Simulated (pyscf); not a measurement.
PySCF, gas phase, ωB97X-D3(BJ)/def2-SVP geometries.

Question: PBE/def2-TZVP puts the barrier of `[OH][Be][Cl]` + `[OH][Si]([Cl])([Cl])[Cl]` -> `[OH][Be][O][Si]([Cl])([Cl])[Cl]` + `[ClH]` (multi-bond step; singlet surface; Be–Cl, H–O, Cl–Si broken, Be–O, Cl–H, Cl–Si formed) at 11.3 kcal/mol and the reaction energy at -1.0 kcal/mol, from the separated reactants. What do r²SCAN/def2-TZVP, PBE0-D3(BJ)/def2-TZVP, ωB97M-D3(BJ)/def2-TZVP give on the same structures?

Answer: r²SCAN: ΔE‡ = 12.6 kcal/mol, ΔE = -1.4 kcal/mol; PBE0-D3(BJ): ΔE‡ = 11.5 kcal/mol, ΔE = -1.4 kcal/mol; ωB97M-D3(BJ): ΔE‡ = 15.2 kcal/mol, ΔE = -2.2 kcal/mol. PBE's barrier matches one of them and lies within 3.9 kcal/mol of the others. Its reaction energy lies over all of them, by 0.4 to 1.2 kcal/mol. The separated product `[OH][Be][O][Si]([Cl])([Cl])[Cl]` was taken with a linear O–Be–O–Si chain that keeps two small imaginary modes (29 and 27 cm⁻¹), so it is not a true minimum. On the reactant side the descent ends in an adduct with a Be–O contact, 14.6 kcal/mol under the separated species and 26.8 kcal/mol under the saddle at ωB97X-D3(BJ)/def2-TZVP. On the product side the descent ends in an adduct with a Be–Cl contact (not fully relaxed), 4.7 kcal/mol under the separated species and 18.7 kcal/mol under the saddle at ωB97X-D3(BJ)/def2-TZVP. What is counted as formed (Be–O) is already present as a longer contact in the reactant adduct; forming that adduct is a step of its own. At ωB97X-D3(BJ)/def2-TZVP the barrier from the zero used here is 12.3 kcal/mol. One saddle was located; it need not be the lowest between these sides.
